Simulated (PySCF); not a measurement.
# Structure elucidation problem

Molecular formula: C4H5N. Simulated spectra:

¹H NMR (300 MHz, computed): δ 1.12 (m, 1H), 0.94 (m, 2H), 0.89 (m, 2H).

¹³C{¹H} NMR (computed): δ 126.7 (C), 10.1 (CH2, 2C), -2.8 (CH).

PySCF 2.14 calculation with PBE0/pcSseg-1 with gauge-including orbitals and geometry from GFN2-xTB; in vacuum, rapidly exchanging positions averaged, non-relativistic, a single conformation.

Scale: ¹H (σref 31.72) and ¹³C (σref 186.93) vs TMS (reference shieldings calculated alike).

Task: What is the structure?

Result: 
1. Rings plus π bonds: 3 (1 ring in the answer).
2. 3 carbon signals for 4 carbons: some carbons are equivalent by symmetry or fast rotation.
3. Carbon types of the structure: 1 × C, 1 × CH, 2 × CH2, which accounts for all hydrogens.
4. δC 126.7: nitrile carbon; this is the usual window of a C≡N carbon, which has no attached hydrogen.
5. δC 10.1, -2.8: three-membered-ring carbon; carbons of three-membered rings are unusually shielded.
6. δH 1.12, 0.94, 0.89: hydrogen on a three-membered-ring carbon; cyclopropane-type protons are shielded by the ring.

Structure: `N#CC1CC1`.

The shifts were computed for this structure.

Shifts are as computed. Against solution values, carbons near 30 ppm lie about +3 ppm off and those near 130 ppm about +5 ppm. Of 246 compounds with measured shifts, 49 miss one by over three times the rms of a fit or turn the order of signals round; such compounds aren't used in these exercises. Multiplicities follow the n + 1 count of equivalent neighbours, as no J values were calculated; m marks all less simple cases, F and P coupling included.

The PBE0/pcSseg-1 NMR shielding run behind this (10 atoms in its input) took 6.9 s (wall time) on one thread (processor not recorded).
